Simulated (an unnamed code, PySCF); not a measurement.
## C2H7N (SMILES CNC): values from several kinds of calculation

```json
[
 {"quantity": "dipole moment", "value": "1.02 D", "level": "CAM-B3LYP/def2-TZVPD, PySCF", "conditions": "[1]"},
 {"quantity": "dipole moment", "value": "0.92 D", "level": "PBE/def2-TZVPD, PySCF", "conditions": "[1]"},
 {"quantity": "dipole moment", "value": "0.94 D", "level": "r2SCAN/def2-TZVPD, PySCF", "conditions": "[1]"},
 {"quantity": "highest occupied level", "value": "-7.84 eV", "level": "CAM-B3LYP/def2-TZVPD, PySCF", "conditions": "[1]"},
 {"quantity": "highest occupied level", "value": "-4.99 eV", "level": "PBE/def2-TZVPD, PySCF", "conditions": "[1]"},
 {"quantity": "highest occupied level", "value": "-5.24 eV", "level": "r2SCAN/def2-TZVPD, PySCF", "conditions": "[1]"},
 {"quantity": "mean static polarisability", "value": "38.0 bohr³", "level": "CAM-B3LYP/def2-TZVPD, PySCF", "conditions": "[1]"},
 {"quantity": "mean static polarisability", "value": "40.2 bohr³", "level": "PBE/def2-TZVPD, PySCF", "conditions": "[1]"},
 {"quantity": "mean static polarisability", "value": "38.8 bohr³", "level": "r2SCAN/def2-TZVPD, PySCF", "conditions": "[1]"},
 {"quantity": "orbital gap", "value": "8.81 eV", "level": "CAM-B3LYP/def2-TZVPD, PySCF", "conditions": "[1]"},
 {"quantity": "orbital gap", "value": "4.77 eV", "level": "PBE/def2-TZVPD, PySCF", "conditions": "[1]"},
 {"quantity": "orbital gap", "value": "5.81 eV", "level": "r2SCAN/def2-TZVPD, PySCF", "conditions": "[1]"},
 {"quantity": "atomisation energy", "value": "871.2 kcal/mol", "level": "CCSD(T)/CBS(cc-pVTZ,cc-pVQZ) + [CCSDT(Q) - CCSD(T)]/cc-pVDZ + core + X2C, the unnamed code", "conditions": "[2]"},
 {"quantity": "atomisation energy De", "value": "870.1 kcal/mol", "level": "RI-MP2/CBS(aug-cc-pVTZ,aug-cc-pVQZ)+[CCSD(T)-MP2]/aug-cc-pVTZ, the unnamed code", "conditions": "[3]"},
 {"quantity": "dipole moment", "value": "1.03 D", "level": "measured (NIST CCCBDB, as tabulated in the package chemicals)", "conditions": "[4]"}
]
```

[1] gas phase, geometry B3LYP-D3(BJ)/def2-TZVP. [2] electronic, to ground-state atoms. No spin-orbit coupling. [3] geometry B3LYP-D3(BJ)/def2-TZVP (unnamed code). Frozen core, no spin-orbit coupling. [4] gas phase.

Each value carries the errors of the level beside it; levels differ from row to row.
